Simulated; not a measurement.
BClH$_{2}$S, SMILES `SBCl`. Total charge 0; spin multiplicity 1.

```
atom    x (Å)    y (Å)    z (Å)
  S1   0.3862   1.0027  -0.8041
  B2  -0.3237  -0.2425   0.2490
 Cl3  -2.0318  -0.1670   0.5982
  H4   1.6412   0.5254  -0.7616
  H5   0.3281  -1.1187   0.7185
```

(1) What are the harmonic wavenumbers in cm⁻¹ at PBE0-D4/def2-TZVP (finite differences of forces, unscaled)? (An estimate is asked.)

(2) Is this a minimum?

(3) Give the ideal-gas thermochemistry at 298.15 K and 1 bar (rigid rotor, harmonic oscillator; point group Cs, symmetry number 1).

(4) And at 400, 500, 600, 800 and 1000 K?

(5) Rotational constants (cm⁻¹)?

Answers

(1) Computed: 254, 439, 686, 782, 878, 904, 1098, 2679, 2713.

(2) Yes, all 9 modes are real.

(3) Zero-point energy 62.4 kJ/mol; H(298) − E = 75.2 kJ/mol; entropy 279.3 J/(mol·K), of which translation 163.6, rotation 101.4, vibration 14.3; G(298) − E = -8.1 kJ/mol.

(4) 
```json
{"T (K)": "400", "H − E (kJ/mol)": "81.6", "S (J/mol/K)": "297.8", "G − E (kJ/mol)": "-37.5"}
{"T (K)": "500", "H − E (kJ/mol)": "88.7", "S (J/mol/K)": "313.7", "G − E (kJ/mol)": "-68.1"}
{"T (K)": "600", "H − E (kJ/mol)": "96.4", "S (J/mol/K)": "327.7", "G − E (kJ/mol)": "-100.2"}
{"T (K)": "800", "H − E (kJ/mol)": "113.0", "S (J/mol/K)": "351.5", "G − E (kJ/mol)": "-168.2"}
{"T (K)": "1000", "H − E (kJ/mol)": "130.8", "S (J/mol/K)": "371.4", "G − E (kJ/mol)": "-240.5"}
```

(5) 1.383, 0.1052, 0.09772.

Wall-clock times of runs on this molecule (5 atoms): PBE0-D4/def2-TZVP relaxation, 7 s; PBE0-D4/def2-TZVP vibrational analysis, 26 s. They ran on 2 threads (processor not recorded). The program was a development build.
